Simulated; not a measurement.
**Nudged elastic band run: H$_{3}$NOSi**

The input (input.yaml):

```yaml
crystal:
  periodic: [false, false, false]
  atoms:
    - { symbol: "N", position_ang: [-1.244543, -0.54589, -0.226288] }
    - { symbol: Si, position_ang: [0.202288, 0.163905, -0.293361] }
    - { symbol: O, position_ang: [1.126914, 0.29506, 1.079642] }
    - { symbol: H, position_ang: [-1.820801, -0.629951, -1.071864] }
    - { symbol: H, position_ang: [1.041577, 0.808274, -1.353498] }
    - { symbol: H, position_ang: [0.694555, -0.091389, 1.865378] }
basis:
  gaussian: { orbitals: def2-SVP }
hamiltonian:
  xc: pbe
neb:
  order_check: false
  images: 5
  f_tol: 0.05
  max_iterations: 60
  final_atoms:
    - { symbol: "N", position_ang: [-1.00681945, -0.48643763, -0.20623478] }
    - { symbol: Si, position_ang: [-0.5927342, 1.05734705, -0.60178113] }
    - { symbol: O, position_ang: [1.08038124, 0.5091282, 0.58472231] }
    - { symbol: H, position_ang: [-1.84178198, -1.05212691, -0.38192903] }
    - { symbol: H, position_ang: [1.87118947, 0.31636756, 0.03906884] }
    - { symbol: H, position_ang: [0.48975492, -0.34426927, 0.5661628] }
  initial_path:
    images:
      - { positions_ang: [[-1.244543, -0.54589, -0.226288], [0.202288, 0.163905, -0.293361], [1.126914, 0.29506, 1.079642], [-1.820801, -0.629951, -1.071864], [1.041577, 0.808274, -1.353498], [0.694555, -0.091389, 1.865378]] }
      - { positions_ang: [[-1.26369314, -0.55141818, -0.24279458], [0.17048528, 0.16779187, -0.37726592], [1.11577377, 0.31680441, 0.95986553], [-1.87751044, -0.66322212, -1.04514653], [1.11292518, 0.77690435, -1.06518778], [0.74200933, -0.04685132, 1.77053829]] }
      - { positions_ang: [[-1.28284327, -0.55694637, -0.25930117], [0.13868257, 0.17167873, -0.46117085], [1.10463354, 0.33854882, 0.84008905], [-1.93421987, -0.69649324, -1.01842906], [1.18427337, 0.7455347, -0.77687756], [0.78946367, -0.00231365, 1.67569858]] }
      - { positions_ang: [[-1.30199341, -0.56247455, -0.27580775], [0.10687985, 0.1755656, -0.54507577], [1.09349331, 0.36029323, 0.72031258], [-1.99092931, -0.72976435, -0.99171159], [1.25562155, 0.71416505, -0.48856734], [0.836918, 0.04222403, 1.58085888]] }
      - { positions_ang: [[-1.20360209, -0.53712891, -0.25261676], [-0.12632483, 0.46949275, -0.56397756], [1.08912262, 0.40990488, 0.67511582], [-1.94121353, -0.83721854, -0.78845073], [1.46081086, 0.58156589, -0.31268862], [0.72119698, -0.08660707, 1.24262685]] }
      - { positions_ang: [[-1.10521077, -0.51178327, -0.22942577], [-0.35952952, 0.7634199, -0.58287934], [1.08475193, 0.45951654, 0.62991907], [-1.89149775, -0.94467273, -0.58518988], [1.66600016, 0.44896672, -0.13680989], [0.60547595, -0.21543817, 0.90439482]] }
      - { positions_ang: [[-1.00681945, -0.48643763, -0.20623478], [-0.5927342, 1.05734705, -0.60178113], [1.08038124, 0.5091282, 0.58472231], [-1.84178198, -1.05212691, -0.38192903], [1.87118947, 0.31636756, 0.03906884], [0.48975492, -0.34426927, 0.5661628]] }
```

Launched with:

```bash
$ dft run input.yaml --threads 1 --pin off --max-ram 2048MiB --backend cpu --events-out ev --progress --plain --runs-dir out
```

Output, in part (warnings, iteration lines, the closing report on the highest movable image, with atoms numbered from 0):

```
NEB end point (image 0): max|allowed force component| = 1.179e-2 eV/Å (the criterion of neb.relax_end_points is 1.000e-2)
NEB end point (image 6): max|allowed force component| = 1.892e-2 eV/Å (the criterion of neb.relax_end_points is 1.000e-2)
NEB iter   1: max|band force component| = 8.298e0 eV/Å  barrier→ = 4.4338 eV  barrier← = 3.5766 eV  Δτ_max = 0.1834 Å  (182 SCF iters)
NEB iter   2: max|band force component| = 4.278e0 eV/Å  barrier→ = 3.0036 eV  barrier← = 2.1464 eV  Δτ_max = 0.1894 Å  (162 SCF iters)
NEB iter   3: max|band force component| = 2.022e0 eV/Å  barrier→ = 2.6067 eV  barrier← = 1.7495 eV  Δτ_max = 0.1244 Å  (159 SCF iters)
NEB iter   4: max|band force component| = 1.011e0 eV/Å  barrier→ = 2.5067 eV  barrier← = 1.6495 eV  Δτ_max = 0.1865 Å  (152 SCF iters)
NEB iter   5: max|band force component| = 7.985e-1 eV/Å  barrier→ = 2.5445 eV  barrier← = 1.6874 eV  Δτ_max = 0.1886 Å  (151 SCF iters)
NEB iter   6: max|band force component| = 7.163e-1 eV/Å  barrier→ = 2.5107 eV  barrier← = 1.6535 eV  Δτ_max = 0.1001 Å  (148 SCF iters)
NEB iter   7: max|band force component| = 8.720e-1 eV/Å  barrier→ = 2.4793 eV  barrier← = 1.6221 eV  Δτ_max = 0.0501 Å  (147 SCF iters)
NEB iter   8: max|band force component| = 7.142e-1 eV/Å  barrier→ = 2.4221 eV  barrier← = 1.5649 eV  CI = image 3  Δτ_max = 0.0701 Å  (143 SCF iters)
NEB iter   9: max|band force component| = 2.158e-1 eV/Å  barrier→ = 2.4625 eV  barrier← = 1.6053 eV  CI = image 3  Δτ_max = 0.1010 Å  (141 SCF iters)
NEB iter  10: max|band force component| = 8.082e-1 eV/Å  barrier→ = 2.4555 eV  barrier← = 1.5983 eV  CI = image 3  Δτ_max = 0.0495 Å  (141 SCF iters)
NEB iter  11: max|band force component| = 2.597e-1 eV/Å  barrier→ = 2.4502 eV  barrier← = 1.5930 eV  CI = image 3  Δτ_max = 0.1015 Å  (141 SCF iters)
NEB iter  12: max|band force component| = 2.801e-1 eV/Å  barrier→ = 2.4481 eV  barrier← = 1.5909 eV  CI = image 3  Δτ_max = 0.0505 Å  (142 SCF iters)
NEB iter  13: max|band force component| = 1.400e-1 eV/Å  barrier→ = 2.4479 eV  barrier← = 1.5907 eV  CI = image 3  Δτ_max = 0.0506 Å  (146 SCF iters)
NEB iter  14: max|band force component| = 7.689e-2 eV/Å  barrier→ = 2.4478 eV  barrier← = 1.5906 eV  CI = image 3  Δτ_max = 0.0493 Å  (139 SCF iters)
NEB iter  15: max|band force component| = 1.094e0 eV/Å  barrier→ = 2.4477 eV  barrier← = 1.5906 eV  CI = image 3  Δτ_max = 0.0254 Å  (134 SCF iters)
NEB iter  16: max|band force component| = 2.673e-1 eV/Å  barrier→ = 2.4477 eV  barrier← = 1.5905 eV  CI = image 3  Δτ_max = 0.0498 Å  (120 SCF iters)
NEB iter  17: max|band force component| = 1.239e-1 eV/Å  barrier→ = 2.4477 eV  barrier← = 1.5905 eV  CI = image 3  Δτ_max = 0.1018 Å  (119 SCF iters)
NEB iter  18: max|band force component| = 9.204e-1 eV/Å  barrier→ = 2.4477 eV  barrier← = 1.5905 eV  CI = image 3  Δτ_max = 0.0506 Å  (108 SCF iters)
NEB iter  19: max|band force component| = 2.810e-1 eV/Å  barrier→ = 2.4477 eV  barrier← = 1.5905 eV  CI = image 3  Δτ_max = 0.0970 Å  (107 SCF iters)
NEB iter  20: max|band force component| = 2.869e-1 eV/Å  barrier→ = 2.4477 eV  barrier← = 1.5905 eV  CI = image 3  Δτ_max = 0.0514 Å  (108 SCF iters)
NEB iter  21: max|band force component| = 4.817e-1 eV/Å  barrier→ = 2.4477 eV  barrier← = 1.5905 eV  CI = image 3  Δτ_max = 0.0250 Å  (108 SCF iters)
NEB iter  22: max|band force component| = 5.328e-2 eV/Å  barrier→ = 2.4477 eV  barrier← = 1.5905 eV  CI = image 3  Δτ_max = 0.0497 Å  (105 SCF iters)
NEB iter  23: max|band force component| = 6.282e-1 eV/Å  barrier→ = 2.4477 eV  barrier← = 1.5905 eV  CI = image 3  Δτ_max = 0.0249 Å  (102 SCF iters)
NEB iter  24: max|band force component| = 1.969e-1 eV/Å  barrier→ = 2.4477 eV  barrier← = 1.5905 eV  CI = image 3  Δτ_max = 0.0512 Å  (103 SCF iters)
NEB iter  25: max|band force component| = 1.235e-1 eV/Å  barrier→ = 2.4477 eV  barrier← = 1.5905 eV  CI = image 3  Δτ_max = 0.0503 Å  (104 SCF iters)
NEB iter  26: max|band force component| = 1.048e-1 eV/Å  barrier→ = 2.4477 eV  barrier← = 1.5905 eV  CI = image 3  Δτ_max = 0.0489 Å  (103 SCF iters)
NEB iter  27: max|band force component| = 3.851e-1 eV/Å  barrier→ = 2.4477 eV  barrier← = 1.5905 eV  CI = image 3  Δτ_max = 0.0253 Å  (100 SCF iters)
NEB iter  28: max|band force component| = 5.611e-2 eV/Å  barrier→ = 2.4477 eV  barrier← = 1.5905 eV  CI = image 3  Δτ_max = 0.0509 Å  (99 SCF iters)
NEB iter  29: max|band force component| = 1.514e-1 eV/Å  barrier→ = 2.4477 eV  barrier← = 1.5905 eV  CI = image 3  Δτ_max = 0.0251 Å  (99 SCF iters)
NEB iter  30: max|band force component| = 5.268e-2 eV/Å  barrier→ = 2.4477 eV  barrier← = 1.5905 eV  CI = image 3  Δτ_max = 0.0251 Å  (93 SCF iters)
NEB iter  31: max|band force component| = 6.532e-2 eV/Å  barrier→ = 2.4477 eV  barrier← = 1.5905 eV  CI = image 3  Δτ_max = 0.0125 Å  (101 SCF iters)
NEB iter  32: max|band force component| = 5.045e-2 eV/Å  barrier→ = 2.4477 eV  barrier← = 1.5905 eV  CI = image 3  Δτ_max = 0.0125 Å  (100 SCF iters)
NEB iter  33: max|band force component| = 3.481e-2 eV/Å  barrier→ = 2.4477 eV  barrier← = 1.5905 eV  CI = image 3  Δτ_max = 0.0000 Å  (231 SCF iters)
Total energy: -11447.87687697 eV, -420.7017155789 hartree
Atom 0 at    -1.367205    -0.531957    -0.279903 Å, force    -0.000002    -0.000000     0.000006 eV/Å
Atom 1 at    -0.060572     0.339809    -0.683766 Å, force     0.000001    -0.000002    -0.000005 eV/Å
Atom 2 at     0.950035     0.624460     0.835944 Å, force     0.000002     0.000002     0.000003 eV/Å
Atom 3 at    -2.073771    -0.851929    -0.952707 Å, force     0.000001     0.000001    -0.000003 eV/Å
Atom 4 at     1.551021     0.552314    -0.391485 Å, force    -0.000002     0.000000     0.000002 eV/Å
Atom 5 at     1.000482    -0.132687     1.471926 Å, force     0.000001    -0.000001    -0.000002 eV/Å
Dipole moment:     0.258473    -0.126552    -0.022304 e Å
```

The run converged. Neighbouring images differ by up to 1.3 eV, so the band resolves the path poorly. A vibrational analysis at the climbing image gives one clearly imaginary mode, 1331i cm⁻¹: a first-order saddle point. The orbitals stay closed-shell, which can raise the energy where a bond breaks towards radicals; this wasn't checked here.

Final band (atoms are numbered from 1 in the order of the input):

| image | path coordinate (Å) | energy (eV) | Si2–H5 (Å) | O3–H5 (Å) |
| --- | --- | --- | --- | --- |
| 0 | 0.00 | 0.00 | 1.50 | 2.49 |
| 1 | 0.53 | 0.29 | 1.50 | 2.28 |
| 2 | 1.07 | 1.35 | 1.52 | 1.89 |
| 3 | 1.60 | 2.45 | 1.65 | 1.37 |
| 4 | 2.40 | 1.16 | 2.36 | 0.98 |
| 5 | 3.19 | 0.88 | 2.87 | 0.98 |
| 6 | 3.99 | 0.86 | 2.65 | 0.98 |

Time of the run: 2.7 min on 1 thread of Arm Neoverse V2, on a shared host, peak memory 0.12 GiB.
